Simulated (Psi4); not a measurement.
# A workflow on [BF2]+ (SMILES F[B+]F)

Aim: a structure relaxation (BP86/3-21G), then vibrational wavenumbers, then the energy (CCSD(T)/cc-pVTZ) of [BF2]+. 

The results are computed with Psi4 1.11.

## 1. The structure to begin with

[BF2]+: 3 atoms, total charge +1, spin state singlet. SMILES: `F[B+]F`. Geometry: a GFN2-xTB relaxation, a rough one for these elements and not checked as a minimum. The run starts from this shape.

Bond lengths: F1–B2 1.219 Å, B2–F3 1.219 Å. Angles: F1–B2–F3 179.9°.

## 2. A geometry optimisation at BP86/3-21G (density fitting) (run 1)

bf2.xyz

```xyz
3
BF2
F      0.327370     1.133870     0.305680
B      0.000740    -0.000320     0.000370
F     -0.328120    -1.133550    -0.306050
```

job.py

```python
import psi4

psi4.set_memory(1600000000)
psi4.set_num_threads(1)
psi4.set_output_file('output.dat', False)

with open('bf2.xyz') as f:
    atoms = ''.join(f.readlines()[2:])
m = psi4.geometry('1 1\n' + atoms + 'symmetry c1')

psi4.set_options({
    'basis': '3-21G',
    'geom_maxiter': 60,
})

e, wfn = psi4.optimize('bp86', return_wfn=True)
print('E =', round(e, 9))
print(m.to_string(dtype='xyz', units='Angstrom'))
```

Command:

```bash
$ python job.py
```

output.dat:

```text
Psi4 1.11 release

gradient() will perform analytic gradient computation.

   => Loading Basis Set <=

    Name: 3-21G
    Role: ORBITAL
    Keyword: BASIS

         ---------------------------------------------------------
                                   SCF
                              RKS Reference
                        1 Threads,   1525 MiB Core
         ---------------------------------------------------------

  ==> Geometry <==

    Molecular point group: c1
    Full point group: Cs

    Geometry (in Angstrom), charge = 1, multiplicity = 1:

       Center              X                  Y                   Z               Mass
    ------------   -----------------  -----------------  -----------------  -----------------
         F            0.433953474162     1.139279183865     0.000000000000    18.998403162730
         B            0.000964997248    -0.000373959841     0.000000000000    11.009305360000
         F           -0.434512676390    -1.139062479438    -0.000000000000    18.998403162730

  Running in c1 symmetry.

[... 142 lines left out ...]
   @DF-RKS iter   9:  -223.00712478308515   -1.13687e-13   1.27178e-10 DIIS
[... 175 lines left out ...]
	Measures of convergence in internal coordinates in au.
[... 145 lines left out ...]
  @DF-RKS Final Energy:  -223.01509994638306
[... 182 lines left out ...]
    Weights Tolerance      =       1.00E-15
[... 49 lines left out ...]
    DFT Exchange-Correlation Energy =     -24.4909195946939775
[... 199 lines left out ...]
   @DF-RKS iter   2:  -223.01539662870542   -1.36292e-07   1.11588e-05 DIIS
[... 43 lines left out ...]
 Dipole X            :          0.0010589           -0.0001524            0.0009065
[... 185 lines left out ...]
   @DF-RKS iter   6:  -223.01539677723829   -8.52651e-14   1.70108e-08 DIIS
[... 143 lines left out ...]
	                                 ==> Convergence Check <==
[... 1 line left out ...]
	Measures of convergence in internal coordinates in au.

	Criteria marked as inactive (o), active & met (*), and active & unmet ( ).

	----------------------------------------------------------------------------------------------
	   Step    Total Energy     Delta E     Max Force     RMS Force      Max Disp      RMS Disp
	----------------------------------------------------------------------------------------------
	  Convergence Criteria     1.00e-06 *    3.00e-04 *             o    1.20e-03 *             o
	----------------------------------------------------------------------------------------------
	     5    -223.01539678   -9.41e-08 *    5.15e-05 *    4.08e-05 o    1.56e-04 *    9.10e-05 o  ~
	----------------------------------------------------------------------------------------------

Next Geometry in Ang
	Fragment 1 (Ang)

	    F   0.4541788991   1.1916481936   0.0000000000
	    B   0.0002187867  -0.0000834189  -0.0000000000
	    F  -0.4542796252  -1.1916098022   0.0000000000

    Final optimized geometry and variables:
    Molecular point group: c1
    Full point group: Cs

    Geometry (in Angstrom), charge = 1, multiplicity = 1:

    F            0.454135418452     1.191627236643     0.000000000000
    B            0.000280752854    -0.000107077209    -0.000000000000
    F           -0.454298110752    -1.191565186918    -0.000000000000

[set-up sections that repeat, and orbital energies of the middle runs, are left out above]
```

The script printed:

```text
Optimizer: Optimization complete!
E = -223.015396777
3
1 1 BF2
F                     0.454135418452     1.191627236643     0.000000000000
B                     0.000280752854    -0.000107077209     0.000000000000
F                    -0.454298110752    -1.191565186918     0.000000000000
```

Wall time 9.6 s (1 thread of Intel Xeon Platinum 8259CL at 2.50GHz (Skylake/Cascade Lake), shared host); peak memory 0.26 GiB.

Steps, from the record of the run:

```csv
step,energy from the first frame kept (eV),largest force (eV/Å)
0,0.0000,4.2472
1,-0.2170,0.7381
2,-0.2249,0.1105
3,-0.2251,0.0172
4,-0.2251,0.0028
```

After the run. Bond lengths: F1–B2 1.275 Å, B2–F3 1.275 Å. Angles: F1–B2–F3 180.0°.

## 3. The harmonic vibrations at BP86/3-21G (density fitting) (run 2)

job.inp

```
memory 1.6 GB

molecule mol {
  1 1
  F      0.000000     0.000000    -1.275231
  B      0.000000     0.000000     0.000000
  F      0.000000     0.000000     1.275231
  symmetry c1
}

set reference rks
set t 298.15
set rotational_symmetry_number 2

energy_value = frequencies("bp86/3-21G")
```

Command:

```bash
$ psi4 job.inp job.out -n 1
```

job.out, cut to the lines that bear on the results:

```text
[...]
   @DF-RKS iter   9:  -223.01539677750833   -3.97904e-13   1.88812e-10 DIIS
[...]
   @DF-RKS iter   4:  -223.01538937629414   -2.50437e-04   1.46691e-04 DIIS/ADIIS
[...]
  Total G, Gibbs energy at  298.15 [K]                                                 -223.02841545 [Eh]
[...]
```

On the terminal:

```text
Warning: used thermodynamics relations inappropriate for low-frequency modes: ['362.4473' '362.4484']
```

Wall time 23 s (1 thread of Intel Xeon Platinum 8259CL at 2.50GHz (Skylake/Cascade Lake), shared host); peak memory 0.26 GiB.

## 4. The energy at CCSD(T)/cc-pVTZ (run 3)

calc.inp

```
memory 1600 mb

molecule molecule1 {
  1 1
  F      0.342631     1.185967     0.319844
  B      0.000127    -0.000054     0.000065
  F     -0.343025    -1.185801    -0.320038
  symmetry c1
}

set basis cc-pVTZ
set scf_type pk
set freeze_core true

E, wfn = energy('ccsd(t)', return_wfn=True)
```

Command:

```bash
$ psi4 -i calc.inp -o calc.out -n 1
```

calc.out, cut to the lines that bear on the results:

```text
[...]
  Running in c1 symmetry.
[...]
   @RHF iter   2:  -223.36893277626368   -4.97491e-02   3.08671e-03 DIIS/ADIIS
[...]
   @RHF iter   6:  -223.38998349170745   -6.53623e-06   4.94517e-06 DIIS
[...]
      * MP2 total energy                      = -223.964530703852404
[...]
      * CCSD total energy                     = -223.961631877312129
[...]
      * CCSD(T) total energy                  = -223.980743989836270
[...]
```

It took 35 s on 1 thread of Intel Xeon Platinum 8259CL at 2.50GHz (Skylake/Cascade Lake), shared host; peak memory 0.78 GiB.

## 5. What came out

| quantity | value |
| --- | --- |
| run 1, BP86/3-21G: total energy at the end | -223.01540 Eh |
| run 1, BP86/3-21G: HOMO energy | -20.02 eV |
| run 1, BP86/3-21G: LUMO energy | -10.10 eV |
| run 1, BP86/3-21G: HOMO–LUMO gap | 9.92 eV |
| run 2, BP86/3-21G: lowest harmonic wavenumber | 362 cm⁻¹ |
| run 2, BP86/3-21G: highest harmonic wavenumber | 2033 cm⁻¹ |
| run 2, BP86/3-21G: zero-point energy | 22.2 kJ/mol |
| run 2, BP86/3-21G: ideal-gas entropy at 298.15 K (symmetry number 2 as used) | 53.7 cal/(mol K) |
| run 3, CCSD(T)/cc-pVTZ: total energy | -223.98074 Eh |
| run 3, CCSD(T)/cc-pVTZ: HOMO energy (Hartree–Fock orbitals) | -27.99 eV |
| run 3, CCSD(T)/cc-pVTZ: LUMO energy (Hartree–Fock orbitals) | -5.14 eV |
| run 3, CCSD(T)/cc-pVTZ: HOMO–LUMO gap (Hartree–Fock orbitals) | 22.84 eV |
| run 3, CCSD(T)/cc-pVTZ: correlation energy (3 core orbitals frozen) | -590.8 mEh |
| run 3, CCSD(T)/cc-pVTZ: (T) correction | -19.11 mEh |
| run 3, CCSD(T)/cc-pVTZ: T1 diagnostic | 0.017 |

**Reading.** The optimisation (run 1, BP86/3-21G) took 5 steps and changed the energy by -0.225 eV. All 4 modes are real, so the shape is a minimum at this level. The triples (run 3, CCSD(T)/cc-pVTZ) make up 3.2 % of the correlation energy.
